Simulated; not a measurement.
## HfPd5: from a trial structure to a relaxed crystal

All numbers below come from DFT PBE, scalar-relativistic, plane waves, PAW. Cutoff 420 eV, Γ-centred k mesh, Gaussian smearing, no spin polarisation in the final step.

A relaxed cell is given with its space group left out.

```yaml
crystal:
  lattice:
    - [5.13375, 0.00000, 0.00000]
    - [-2.56688, 4.44596, 0.00000]
    - [0.00000, 0.00000, 4.54805]
  atoms:
    - { symbol: Hf, position: [0.00000, 0.00000, 0.00000] }
    - { symbol: Pd, position: [0.33333, 0.66667, 0.00000] }
    - { symbol: Pd, position: [0.66667, 0.33333, 0.00000] }
    - { symbol: Pd, position: [0.50000, 0.00000, 0.50000] }
    - { symbol: Pd, position: [0.50000, 0.50000, 0.50000] }
    - { symbol: Pd, position: [0.00000, 0.50000, 0.50000] }
```

The zero of energy is the elements' standard structures at the same level; no fitted shifts are applied.

Question: What space group does it have?

Answer: P6/mmm (No. 191). Conventional cell: a = 5.134 Å, c = 4.548 Å. Hf is coordinated by 6 Pd at 2.96 Å; Pd on Wyckoff site c (2 atoms of the primitive cell) is coordinated by 6 Pd at 2.71 Å, 3 Hf at 2.96 Å and 3 Pd at 2.96 Å; Pd on Wyckoff site g (3 atoms of the primitive cell) has 8 Pd at 2.57–2.71 Å.

Question: What is its formation energy per atom?

Answer: -0.23 eV/atom.

Question: Is it a metal?

Answer: Yes, bands cross the Fermi level on the 12×12×8 mesh.

The final run used a 12×12×8 mesh on its 6-atom cell and 0.10 eV smearing. The k mesh leaves about 4 meV/atom of noise in metals. Spin–orbit coupling is left out. The cell came from a trial start, so HfPd5 may not exist in this structure.

Cost: 3 runs of about 3.2 core-minutes in all, on Arm Neoverse V2 (shared hosts).